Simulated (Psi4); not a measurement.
# C3H6O3 (1,3,5-trioxane): wB97M-V/def2-SVP

What is the energy change on altering one bond length of C3H6O3 (1,3,5-trioxane) at wB97M-V/def2-SVP? 

Program for the calculation: Psi4 1.11.

1 further run of the same task is left out (set aside as unsound or not needed).

## Step 1: The molecule

The species is C3H6O3 (12 atoms), meant as a singlet with charge 0. SMILES: `C1OCOCO1`. The shape is that of a PBE0-D4/def2-TZVP optimisation. The six-membered ring is boat-like, not the chair, which as a rule lies lower.

Bond lengths: C1–O2 1.406 Å, O2–C3 1.406 Å, C3–O4 1.398 Å, O4–C5 1.404 Å, C1–O6 1.398 Å, C5–O6 1.404 Å, C1–H7 1.100 Å, C1–H8 1.090 Å, C3–H9 1.090 Å, C3–H10 1.100 Å, C5–H11 1.097 Å, C5–H12 1.097 Å. Some angles: C1–O2–C3 110.4°, O2–C1–O6 110.7°, O2–C3–O4 110.7°, C3–O4–C5 110.4°, O4–C5–O6 110.9°, C1–O6–C5 110.4°, O2–C1–H7 109.9°, O2–C1–H8 108.0°, O6–C1–H7 110.3°, O6–C1–H8 107.8°.

## Step 2: A single-point energy at wB97M-V/def2-SVP

Input file job.dat:

```
memory 1600 mb

molecule {
  0 1
  C     -0.908600    -0.603100     0.776800
  O      0.282700    -0.252400     1.436900
  C      1.174400     0.367100     0.543000
  O      1.015900    -0.147200    -0.747600
  C     -0.237900     0.214400    -1.266900
  O     -1.194600     0.309800    -0.243100
  H     -0.823100    -1.619600     0.365200
  H     -1.720800    -0.556600     1.501700
  H      2.189000     0.139800     0.869000
  H      1.009000     1.454600     0.542700
  H     -0.501500    -0.561900    -1.995500
  H     -0.207400     1.199600    -1.748200
  symmetry c1
  no_reorient
  no_com
}

set puream true
set e_convergence 1e-09
set d_convergence 1e-08
set scf_type pk
set dft_radial_points 99
set dft_spherical_points 590

e, wfn = energy("wb97m-v/def2-SVP", return_wfn=True)
```

On the command line:

```sh
$ psi4 job.dat job.out -n 1
```

job.out:

```text
[...]
  Running in c1 symmetry.
[...]
  Nuclear repulsion =  272.881803250497001
[...]
  Multiplicity = 1
[...]
  Nalpha       = 24
  Nbeta        = 24
[...]
    Number of basis functions: 114
[...]
   @RKS iter   1:  -343.06247526848841   -2.43588e-01   4.59454e-03 DIIS/ADIIS
[...]
   @RKS iter  11:  -343.18013179143259   -4.83169e-12   8.79598e-09 DIIS
[...]
    Orbital Energies [Eh]
    ---------------------
    Doubly Occupied:
       1A    -19.363655     2A    -19.363618     3A    -19.347652
       4A    -10.464711     5A    -10.458972     6A    -10.458955
       7A     -1.248768     8A     -1.146501     9A     -1.139058
      10A     -0.839820    11A     -0.836706    12A     -0.686798
      13A     -0.665605    14A     -0.659822    15A     -0.637893
      16A     -0.560881    17A     -0.560349    18A     -0.532264
      19A     -0.508760    20A     -0.477952    21A     -0.459371
      22A     -0.405541    23A     -0.380743    24A     -0.362661
[...]
  @RKS Final Energy:  -343.18013179143259
   => Energetics <=
    Nuclear Repulsion Energy =            272.8818032504970006
    One-Electron Energy =               -1009.2916373094167284
    Two-Electron Energy =                 424.6150005119990283
    DFT Exchange-Correlation Energy =     -31.5713902789193703
    Empirical Dispersion Energy =           0.0000000000000000
    VV10 Nonlocal Energy =                  0.1860920344074667
    Total Energy =                       -343.1801317914325864
[...]
 Multipole Moments:
 ------------------------------------------------------------------------------------
     Multipole            Electronic (a.u.)      Nuclear  (a.u.)        Total (a.u.)
 ------------------------------------------------------------------------------------
 L = 1.  Multiply by 2.5417464519 to convert [e a0] to [Debye]
 Dipole X            :         -1.8427662            1.7850353           -0.0577309
 Dipole Y            :          1.5486370           -1.4968521            0.0517850
 Dipole Z            :         -6.7652000            6.4664538           -0.2987462
 Magnitude           :                                                    0.3086484
[...]
```

Run time: 3.4 min. Hardware: 1 thread of Intel Xeon 6975P-C (Granite Rapids), shared host; peak memory 0.88 GiB.

## Step 3: The distorted shape

Input file input.in:

```
memory 1.6 GB

molecule system {
  0 1
  C
  O 1 R2
  C 2 R3 1 A3
  O 3 R4 2 A4 1 D4
  C 4 R5 3 A5 2 D5
  O 1 R6 2 A6 3 D6
  H 1 R7 6 A7 5 D7
  H 1 R8 6 A8 5 D8
  H 3 R9 4 A9 5 D9
  H 3 R10 9 A10 4 D10
  H 5 R11 4 A11 3 D11
  H 5 R12 11 A12 4 D12

  R2 = 1.406385
  R3 = 1.406402
  A3 = 110.40068
  R4 = 1.398312
  A4 = 110.65593
  D4 = -31.98261
  R5 = 1.404436
  A5 = 110.351
  D5 = 67.17838
  R6 = 1.398348
  A6 = 110.65779
  D6 = -31.91453
  R7 = 2.42
  A7 = 110.2593
  D7 = -54.63923
  R8 = 1.089638
  A8 = 107.75263
  D8 = -175.02147
  R9 = 1.089658
  A9 = 107.75526
  D9 = -175.00184
  R10 = 1.100006
  A10 = 110.26197
  D10 = -120.38695
  R11 = 1.096807
  A11 = 106.13792
  D11 = -153.21835
  R12 = 1.096904
  A12 = 110.54291
  D12 = 121.21738
  units angstrom
  symmetry c1
}

set globals {
  basis def2-SVP
  puream true
  e_convergence 1e-09
  d_convergence 1e-08
  scf_type pk
  dft_radial_points 99
  dft_spherical_points 590
}

energy_value, wavefunction = energy("wb97m-v", return_wfn=True)
```

On the command line:

```sh
$ psi4 input.in input.out -n 1
```

input.out:

```text
[...]
  Running in c1 symmetry.
[...]
  Nuclear repulsion =  268.714108480140339
[...]
  Multiplicity = 1
[...]
  Nalpha       = 24
  Nbeta        = 24
[...]
    Number of basis functions: 114
[...]
   @RKS iter   1:  -342.88414839713744   -4.19068e-01   4.58755e-03 DIIS/ADIIS
[...]
   @RKS iter  14:  -343.01628072913570   -1.59162e-12   3.34289e-09 DIIS
[...]
    Orbital Energies [Eh]
    ---------------------
    Doubly Occupied:
       1A    -19.407570     2A    -19.397804     3A    -19.379541
       4A    -10.522465     5A    -10.480875     6A    -10.480833
       7A     -1.276294     8A     -1.176754     9A     -1.166914
      10A     -0.858171    11A     -0.855580    12A     -0.698557
      13A     -0.691794    14A     -0.669992    15A     -0.640027
      16A     -0.583960    17A     -0.564158    18A     -0.551545
      19A     -0.515865    20A     -0.492669    21A     -0.471149
      22A     -0.420816    23A     -0.401654    24A     -0.300468
[...]
  @RKS Final Energy:  -343.01628072913570
   => Energetics <=
    Nuclear Repulsion Energy =            268.7141084801403395
    One-Electron Energy =                -999.8539933374188422
    Two-Electron Energy =                 419.3285687207367118
    DFT Exchange-Correlation Energy =     -31.3911121329828191
    Empirical Dispersion Energy =           0.0000000000000000
    VV10 Nonlocal Energy =                  0.1861475403889078
    Total Energy =                       -343.0162807291357012
[...]
 Multipole Moments:
 ------------------------------------------------------------------------------------
     Multipole            Electronic (a.u.)      Nuclear  (a.u.)        Total (a.u.)
 ------------------------------------------------------------------------------------
 L = 1.  Multiply by 2.5417464519 to convert [e a0] to [Debye]
 Dipole X            :          2.0423078           -1.0845724            0.9577355
 Dipole Y            :          0.1928620           -0.7543089           -0.5614470
 Dipole Z            :          1.2882963           -0.9186233            0.3696730
 Magnitude           :                                                    1.1701017
[...]
```

It took 4.1 min on 1 thread of Intel Xeon 6975P-C (Granite Rapids), shared host; peak memory 0.87 GiB.

## Step 4: What came out

At wB97M-V/def2-SVP:

```
                                                         quantity          value
                                        first shape: total energy  -343.18013 Eh
                                       first shape: dipole moment         0.78 D
                                         first shape: HOMO energy       -9.87 eV
                                         first shape: LUMO energy        3.73 eV
                                       first shape: HOMO–LUMO gap       13.60 eV
                                    distorted shape: total energy  -343.01628 Eh
                                   distorted shape: dipole moment         2.97 D
                                     distorted shape: HOMO energy       -8.18 eV
                                     distorted shape: LUMO energy       -0.47 eV
                                   distorted shape: HOMO–LUMO gap        7.71 eV
energy change with the C1–H7 bond stretched from 1.100 to 2.420 Å       4.459 eV
```

With the C1–H7 bond stretched from 1.100 to 2.420 Å the energy rises by 4.46 eV (430 kJ/mol). The first shape isn't relaxed at this level, so the change isn't measured from a minimum. A restricted reference can't describe the breaking bond well at this length.
